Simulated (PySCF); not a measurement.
Level of theory and gas-phase deprotonation enthalpies: ethylene glycol

Structure: `OCCO` (C2H6O2). Non-hydrogen atoms are numbered in `[OH:1][CH2:2][CH2:3][OH:4]`.

All levels share the PBE0-D3(BJ)/ma-def2-SVP structures and the PBE0-D3(BJ)/ma-def2-SVP thermal terms; only the single-point energies (PySCF) change. Values are gas-phase deprotonation enthalpies (298 K, kJ/mol).

Measured (NIST Chemistry WebBook): deprotonation enthalpy (ΔH) 1528 kJ/mol.

| level | O1 | C2 |
| --- | --- | --- |
| BP86-D3(BJ)/ma-def2-TZVP | 1498 | 1644 |
| BLYP-D3(BJ)/ma-def2-TZVP | 1500 | 1638 |
| TPSS-D3(BJ)/ma-def2-TZVP (grid 3) | 1511 | 1663 |
| r2SCAN-D3(BJ)/ma-def2-TZVP (grid 3) | 1513 | 1666 |
| CAM-B3LYP-D3(BJ)/ma-def2-TZVP | 1517 | 1663 |
| M06/ma-def2-TZVP (grid 3) | 1520 | 1666 |
| PBE0-D3(BJ)/ma-def2-TZVP | 1522 | 1672 |
| PBE0-D3(BJ)/6-311+G** | 1524 | 1670 |
| PBE0-D3(BJ)/pcseg-2 | 1532 | 1685 |
| B97-2/ma-def2-TZVP | 1533 | 1680 |
| PBE0-D3(BJ)/def2-SVP | 1560 | 1737 |

The widest spread is that of C2: 99 kJ/mol, from 1638 to 1737.

Bases without diffuse functions serve anions poorly.

Time and hardware: 11 timed runs behind this (inputs of 10 atoms) needed 3.3 s to 4.6 min of wall time each (median 22 s), on one thread of Intel Xeon 6975P-C. The hosts were shared, so the times are rough.
